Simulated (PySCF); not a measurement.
**Electronic absorption of C5H8O**

Species: C5H8O.
SMILES: `C(=C=C)COC`

Theory: TDDFT PBE0/def2-SVPD, vertical, gas phase, core orbitals frozen in the response in PySCF 2.14.0, density-fitted response routines. Geometry: PBE0-D3(BJ)/def2-SVP, one conformer, isolated molecule. Torsions of this conformer, `[CH2:1]=[C:2]=[CH:3][CH2:4][O:5][CH3:6]`: C2–C3–C4–O5 131°, C3–C4–O5–C6 177°.

Problem. Predict the UV-vis stick spectrum at this level.

Solution. 

```csv
state,E (eV),E (hartree),f,"main configurations (H = HOMO, L = LUMO)"
S1,5.77,0.2122,0.0011,"H→L (63%), H-1→L+1 (13%), H-2→L (11%)"
S2,6.16,0.2264,0.0004,"H-1→L+1 (52%), H-2→L+1 (20%), H-1→L (12%)"
S3,6.61,0.2430,0.046,"H→L+1 (52%), H-2→L+1 (25%), H→L (10%)"
S4,6.80,0.2499,0.0076,"H-2→L (31%), H-1→L (28%), H→L (16%)"
S5,7.08,0.2602,0.0015,"H→L+2 (80%), H-2→L (8%)"
S6,7.21,0.2651,0.0036,"H-2→L+1 (33%), H-1→L (31%), H-2→L (10%)"
S7,7.32,0.2690,0.028,"H→L+3 (54%), H-1→L+2 (22%), H-2→L+2 (17%)"
S8,7.42,0.2729,0.131,"H-1→L+2 (24%), H-1→L+3 (24%), H-2→L+2 (17%)"
S9,7.65,0.2810,0.303,"H→L+3 (22%), H-1→L+2 (20%), H-2→L+2 (20%)"
S10,7.86,0.2890,0.665,"H-2→L+2 (16%), H-1→L+1 (12%), H-2→L (12%)"
```

Triplets, Tamm–Dancoff:

| state | E (eV) | λ (nm) | main configurations (H = HOMO, L = LUMO) |
| --- | --- | --- | --- |
| T1 | 4.47 | 277.3 | H→L+1 (39%), H-1→L (29%), H-2→L+1 (16%) |
| T2 | 4.72 | 262.8 | H-1→L (26%), H-2→L (22%), H-1→L+1 (18%) |
| T3 | 5.39 | 230.1 | H→L (52%), H-1→L (20%), H→L+1 (10%) |
| T4 | 5.77 | 214.8 | H-1→L+1 (64%), H-2→L+1 (17%), H→L (9%) |

The lowest singlet lies at 5.77 eV (215 nm, ultraviolet) and is very weak; its leading configuration is HOMO→LUMO (63%). The most intense listed level is S10 at 7.86 eV (158 nm, f = 0.665), 2.09 eV above S1. It is the last of those listed, so stronger ones may follow. Löwdin shares by element: HOMO carbon 49% or more, oxygen 24% (atoms not listed hold the other 26%); LUMO carbon 69% or more, hydrogen 6% or more (atoms not listed hold the other 25%). The listed states span 2.09 eV, and the widest gap between neighbours is 0.45 eV (S2 to S3). Orbital energies (eV): HOMO-3 -9.37, HOMO-2 -7.84, HOMO-1 -7.70, HOMO -7.34, LUMO 0.17, LUMO+1 0.26, LUMO+2 0.87. The oscillator strengths of these states sum to 1.187; summed over the whole spectrum of an exact calculation they would give the number of electrons, 46 (Thomas–Reiche–Kuhn). The vertical ionisation energy (ΔSCF) is 9.22 eV, 1.36 eV above S10. Only the lowest 10 singlets were computed, as vertical energies without vibronic structure.

The TDDFT PBE0/def2-SVPD run behind this (14 atoms in its input) took 1.9 min on one thread of Arm Neoverse V2, with a peak memory of 0.85 GiB. The host was shared, so the time is rough.
